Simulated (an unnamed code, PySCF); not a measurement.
Pair of molecules: H2O (SMILES O) (first 3 atoms) with ClF (SMILES FCl); geometry from B3LYP-D3(BJ)/def2-TZVP, rigid monomers moved along the line of their centres of mass till O1···Cl5 is 2.20 Å.
(charge 0, multiplicity 1):
```xyz
5

O     -0.329     0.464     0.027
H     -0.715    -0.333    -0.355
H      0.547     0.550    -0.368
F      0.349    -0.450     3.730
Cl     0.046    -0.040     2.140
```

Monomers are frozen at their geometry in the pair; levels with a basis set take the counterpoise correction.

Frozen-core correlation. CBS: X⁻³ extrapolation of the correlation energy, Hartree–Fock from the larger set.

Run with the unnamed code (Gaussian orbitals); PySCF for the dispersion terms.

The comparison value is -132.7 meV (MP2/CBS(aug-cc-pV(T+d)Z, aug-cc-pV(Q+d)Z) + ΔCCSD(T)/aug-cc-pV(T+d)Z). It is a level with limits of its own, not the exact answer.

Q: Order these levels by how close they come to the comparison value for the interaction energy, closest first: PBE-D4/def2-TZVPPD, B3LYP-D3(BJ)/def2-TZVPPD, CCSD(T)/aug-cc-pV(D+d)Z. Give each level's value less the comparison value.

A: B3LYP-D3(BJ)/def2-TZVPPD (-82.6 meV), CCSD(T)/aug-cc-pV(D+d)Z (127.0 meV), PBE-D4/def2-TZVPPD (-193.4 meV)

The unnamed code is a program for electronic structure.
